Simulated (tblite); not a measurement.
# CH5BO (SMILES CBO): a chain of runs, part 2 of 2

tblite 0.8.0. The steps go on from the part before.

## 5. The charge distribution at GFN1-xTB (ddCOSMO ε = 46.7) (run 4)

start.xyz

```xyz
8
start geometry
C     -0.613505     0.718889    -0.323935
B      0.529870    -0.228624     0.184607
O      0.245601    -1.542222     0.352905
H     -1.550944     0.188943    -0.491392
H     -0.319141     1.201008    -1.257238
H     -0.793533     1.517923     0.396617
H      1.629358     0.190608     0.419331
H      0.964594    -2.103526     0.663205
```

script.py

```python
"""GFN1-xTB spin-state energies"""
import json
import numpy as np
from tblite.interface import Calculator
from tblite.interface import symbols_to_numbers

symbols = list(map(str, np.loadtxt("start.xyz", skiprows=2, usecols=0, dtype=str, ndmin=1)))
numbers = np.array(symbols_to_numbers(symbols))
positions = np.loadtxt("start.xyz", skiprows=2, usecols=(1, 2, 3), ndmin=2) / 0.529177210903

def run(charge, uhf):
    tb = Calculator("GFN1-xTB", numbers, positions, charge=charge, uhf=uhf)
    tb.add("spin-polarization", 1.0)
    tb.add("ddX-solvation", 46.7, "cosmo")
    return tb.singlepoint()

states = [[0, 0], [0, 2], [0, 4], [0, 6]]  # charge, unpaired electrons
runs = [run(q, n) for q, n in states]
e = np.array([x.get('energy') for x in runs])
for (q, n), x in zip(states, e):
    print(f"charge {q:+d}, {n} unpaired: E = {x:.8f} Eh, relative {(x - e[0]) * 27.211386:.4f} eV")
out = {k: np.asarray(runs[0].get(k)).tolist() for k in ("energy", "gradient", "charges", "dipole", "orbital-energies", "orbital-occupations")}
out.update(symbols=symbols, positions=(positions * 0.529177210903).tolist(), state_energies=e.tolist(), state_charges=[x.get("charges").tolist() for x in runs])
json.dump(out, open("results.json", "w"))
```

Run with:

```console
$ python script.py
```

Standard output:

```text
------------------------------------------------------------
  cycle        total energy    energy error   density error
------------------------------------------------------------
      1     -10.89008638690  -1.1003744E+01   4.2747302E-01
      2     -10.95259140197  -6.2505015E-02   2.3424209E-01
      3     -10.95412500686  -1.5336049E-03   6.2932244E-02
      4     -10.95503098289  -9.0597603E-04   3.3557985E-02
      5     -10.95714134823  -2.1103653E-03   1.4680604E-02
      6     -10.95765471852  -5.1337030E-04   1.5663256E-03
      7     -10.95766103332  -6.3147965E-06   1.2800065E-04
      8     -10.95766104786  -1.4539145E-08   3.7999376E-05
      9     -10.95766104792  -6.3931083E-11   1.6630370E-05
------------------------------------------------------------

 total:                                   0.153 sec
------------------------------------------------------------
  cycle        total energy    energy error   density error
------------------------------------------------------------
      1     -10.67651389451  -1.0790171E+01   4.9237041E-01
      2     -10.73082540156  -5.4311507E-02   2.8438052E-01
      3     -10.73226705803  -1.4416565E-03   5.8929558E-02
      4     -10.73539608314  -3.1290251E-03   2.5160789E-02
      5     -10.73647475918  -1.0786760E-03   4.8917131E-03
      6     -10.73645055531   2.4203872E-05   4.6829303E-03
      7     -10.73648417129  -3.3615983E-05   7.3121161E-04
      8     -10.73648480516  -6.3386701E-07   2.4448419E-04
      9     -10.73648481588  -1.0718903E-08   2.0401043E-04
     10     -10.73648487736  -6.1483322E-08   1.9524885E-05
------------------------------------------------------------

 total:                                   0.219 sec
------------------------------------------------------------
  cycle        total energy    energy error   density error
------------------------------------------------------------
      1     -10.31582348184  -1.0429481E+01   5.0806041E-01
      2     -10.38760958659  -7.1786105E-02   2.9476660E-01
      3     -10.30955369433   7.8055892E-02   2.1190575E-01
      4     -10.38998457853  -8.0430884E-02   6.3214380E-02
      5     -10.39297729857  -2.9927200E-03   3.3360592E-02
      6     -10.39371783748  -7.4053892E-04   2.1516889E-02
      7     -10.39412450869  -4.0667121E-04   9.8991006E-03
      8     -10.39416301930  -3.8510608E-05   8.2364694E-03
      9     -10.39419762427  -3.4604970E-05   6.6530333E-03
     10     -10.39423800879  -4.0384522E-05   4.6903877E-03
     11     -10.39427219633  -3.4187541E-05   1.3476352E-03
     12     -10.39427493570  -2.7393653E-06   3.6801840E-04
     13     -10.39427452864   4.0705802E-07   6.2949093E-04
     14     -10.39427502042  -4.9177874E-07   3.0894132E-04
     15     -10.39427493737   8.3052127E-08   3.9721533E-04
     16     -10.39427515068  -2.1331333E-07   4.9103276E-05
     17     -10.39427515411  -3.4299870E-09   2.5570696E-05
     18     -10.39427514885   5.2603220E-09   5.9897114E-05
     19     -10.39427514579   3.0643150E-09   4.1757569E-05
     20     -10.39427512500   2.0784972E-08   9.7347527E-05
     21     -10.39427513813  -1.3133219E-08   2.9353378E-05
     22     -10.39427513936  -1.2286261E-09   2.7773347E-06
------------------------------------------------------------

 total:                                   0.622 sec
------------------------------------------------------------
  cycle        total energy    energy error   density error
------------------------------------------------------------
      1     -9.801913259943  -9.9155707E+00   5.7023918E-01
      2     -9.728747104615   7.3166155E-02   4.3302458E-01
      3     -9.896765653448  -1.6801855E-01   2.9490469E-01
      4     -10.01535160303  -1.1858595E-01   1.4464979E-01
      5     -10.00575416337   9.5974397E-03   1.8789014E-01
      6     -10.01979693393  -1.4042771E-02   1.0116781E-01
      7     -10.02357753219  -3.7805983E-03   2.3808313E-02
      8     -10.02391609416  -3.3856197E-04   5.2733406E-03
      9     -10.02392307321  -6.9790450E-06   3.6632821E-03
     10     -10.02392404628  -9.7307331E-07   4.9228245E-03
     11     -10.02393652088  -1.2474599E-05   8.4465778E-04
     12     -10.02393672269  -2.0181026E-07   6.8102999E-04
     13     -10.02393700783  -2.8514378E-07   2.1536336E-04
     14     -10.02393708806  -8.0223071E-08   6.7052472E-05
     15     -10.02393709208  -4.0261110E-09   6.1128061E-05
     16     -10.02393709473  -2.6513991E-09   3.7333495E-05
     17     -10.02393709559  -8.5449869E-10   3.1350369E-05
     18     -10.02393709743  -1.8430732E-09   1.8178428E-05
------------------------------------------------------------

 total:                                   0.534 sec
charge +0, 0 unpaired: E = -10.95766105 Eh, relative 0.0000 eV
charge +0, 2 unpaired: E = -10.73648488 Eh, relative 6.0185 eV
charge +0, 4 unpaired: E = -10.39427514 Eh, relative 15.3305 eV
charge +0, 6 unpaired: E = -10.02393710 Eh, relative 25.4079 eV
```

It took 1.7 s on 1 thread of Intel Xeon Platinum 8259CL at 2.50GHz (Skylake/Cascade Lake), shared host.

Atomic charges (e):

```csv
atom,Mulliken
C1,-0.195
B2,+0.391
O3,-0.566
H4,+0.031
H5,+0.041
H6,+0.041
H7,-0.117
H8,+0.374
```

## 6. Outcome

This closing draws on all 2 parts.

```
                                    quantity         value
    run 1, GFN1-xTB: total energy at the end  -10.95766 Eh
              run 1, GFN1-xTB: dipole moment        1.72 D
                run 1, GFN1-xTB: HOMO energy     -11.95 eV
                run 1, GFN1-xTB: LUMO energy      -5.83 eV
              run 1, GFN1-xTB: HOMO–LUMO gap       6.12 eV
   run 2, GFN1-xTB: largest force on an atom    0.004 eV/Å
 run 2, GFN1-xTB: lowest harmonic wavenumber       84 cm⁻¹
run 2, GFN1-xTB: highest harmonic wavenumber     3648 cm⁻¹
          run 2, GFN1-xTB: zero-point energy  163.9 kJ/mol
```

**Reading.** The optimisation (run 1, GFN1-xTB) took 27 steps and changed the energy by -0.011 eV. All 18 modes (run 2, GFN1-xTB) are real, so the shape is a minimum at this level. Mulliken charges (run 2, GFN1-xTB) run from -0.57 on O3 to +0.39 on B2. Mulliken charges (run 3, GFN1-xTB) run from -0.57 on O3 to +0.39 on B2.
